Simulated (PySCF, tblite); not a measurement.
Isomers of C4H7N2 (doublet state), one GFN2-xTB conformer each. Single-point energies are computed at B3LYP/pcH-1 (PySCF, gas phase, no added dispersion term), electronic only. GFN2-xTB treats the open shell by occupation alone, and not every SCF solution was tested for stability.

Question: Rank them by B3LYP/pcH-1 energy, lowest first (kJ/mol).
A. `[H]/[C:1]=[CH:2]\[C:3](=[N:4]\[H])[CH2:5][NH2:6]` (doublet state) with C1–C2–C3–N4 177°, C2–C3–C5–N6 -170°, C3–C5–N6–H -169° and 71°
B. `[H]/[N:4]=[C:3](\[CH:2]=[CH2:1])[CH2:5][NH:6]` (doublet state) with C1–C2–C3–N4 158°, C2–C3–C5–N6 53°, C3–C5–N6–H 60°
C. `[H]/[N:3]=[C:2]([CH2:1])\[CH:4]=[N:5]\[CH3:6]` (doublet state) with H–C1–C2–N3 0° and 180°, C1–C2–C4–N5 180°
D. `[H]/[N:4]=[C:3](\[CH:2]=[CH2:1])[CH:5][NH2:6]` (doublet state) with C1–C2–C3–N4 1°, C2–C3–C5–N6 -176°, C3–C5–N6–H -8° and -162°
E. `[CH2:1]=[CH:2][N:3][CH2:4][N:5]=[CH2:6]` (doublet state) with C1–C2–N3–C4 179°, C2–N3–C4–N5 136°, N3–C4–N5–C6 22°
F. `[N:1]#[C:2][CH2:3][CH2:4][CH2:5][NH:6]` (doublet state) with C2–C3–C4–C5 -63°, C3–C4–C5–N6 176°, C4–C5–N6–H -15°

Answer: D (0.0), C (58.6), F (61.7), E (101.5), B (136.2), A (166.0).

Neighbours under 21 kJ/mol apart ([H]/N=C([CH2])\C=N\C and N#CCCC[NH]) can change places with a better method, another conformer or zero-point energy. GFN2-xTB itself gives, in the same order: 0.0, 35.5, 65.4, 34.2, 118.4, 169.5. Both levels put the same isomer lowest; measured from each level's own lowest isomer, the values differ by up to 67.3 kJ/mol (C=C[N]CN=C: 34.2 against 101.5).

Question: What happens when harmonic zero-point energies from GFN2-xTB frequencies are added?

Answer: 
| SMILES | ZPE (kJ/mol) | electronic (kJ/mol) | with ZPE (kJ/mol) |
| --- | --- | --- | --- |
| [H]/N=C(/[CH]N)C=C | 270.0 | 0.0 | 0.0 |
| [H]/N=C([CH2])\C=N\C | 266.2 | 58.6 | 54.8 |
| N#CCCC[NH] | 269.7 | 61.7 | 61.4 |
| C=C[N]CN=C | 264.7 | 101.5 | 96.1 |
| [H]/N=C(\C=C)C[NH] | 267.3 | 136.2 | 133.5 |
| [H]/[C]=C\C(CN)=N\[H] | 268.5 | 166.0 | 164.4 |

The zero-point energies span 5.3 kJ/mol. The order is unchanged.

Wall-clock times with 13 atoms in the input: PySCF (6 runs), 32 to 57 s each. They ran on one thread of various Arm Neoverse and Intel Xeon processors. The hosts were shared, so the times are rough.
